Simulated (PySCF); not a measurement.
Gas-phase reaction: 2 C₅H₈ (cyclic) + 2 CH ⇌ 3 C₄H₆ (cyclic)

Energies from PySCF (xtb for GFN2), thermal terms from the rigid-rotor harmonic-oscillator model, ideal gas at 1 bar. Table values come from the NASA 1993 polynomials. † marks an energy on the PBE0/def2-TZVP geometry and frequencies; other levels use their own. 6-31G* has spherical d functions here. Open shells (unrestricted): CH (multiplicity 2, electronic degeneracy 4); the rest are closed-shell singlets. GFN2 has no spin-polarisation term. Spin-orbit splitting is ignored; it lowers the true energy and changes the entropy of CH. B3LYP is the form with VWN-RPA correlation. The harmonic model lacks anharmonicity and excited electronic states, which grow with temperature; levels with a mode under 35 cm⁻¹ are left out. The table's entry may be an old estimate for C₅H₈ (cyclic), CH, C₄H₆ (cyclic) (not checked at source). Warning, spin contamination: CH (B3LYP/def2-TZVP†).

log10 K (1 bar standard state):

```
T (K)  table  B3LYP/6-31G*  B3LYP/def2-TZVP†  GFN2-xTB
-----  -----  ------------  ----------------  --------
500     74.1          73.4              71.8      95.8
1400    20.6          20.3              19.9      28.2
1600    16.9          16.7              16.3      23.5
1800    14.0          13.8              13.5      19.9
2500     7.6           7.4               7.2      11.7
```
Ten kJ in ΔG° is worth 1.04 decades in K at 500 K and 0.21 at 2500 K.
